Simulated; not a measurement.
Job for the program: U-wB97X-V/cc-pV(T+d)Z on CS, a point of a bond scan (R = 6.128 Å). Files ending in .json are basis or fitting sets from the Basis Set Exchange.

Input:
```yaml
crystal:
  periodic: [false, false, false]
  atoms:
    - {symbol: C, position_ang: [-0.00000000, -0.00000000, -1.11416208]}
    - {symbol: S, position_ang: [0.00000000, 0.00000000, 5.01372936]}
basis:
  gaussian:
    orbitals: cc-pV_T+d_Z.json
hamiltonian:
  xc: {name: wB97X-V}
magnetization: {spin_polarized: true, initial_magnetization: 0}
```

**Question.** Give the final energy of this run.

**Answer.** -435.9003 hartree. Its determinant has ⟨S²⟩ = 2.01, a mixture of spin states.

**Question.** How many basis functions does it have, and what does it roughly cost on one machine?

**Answer.** 69 functions; about 120 core-seconds (a rough figure).
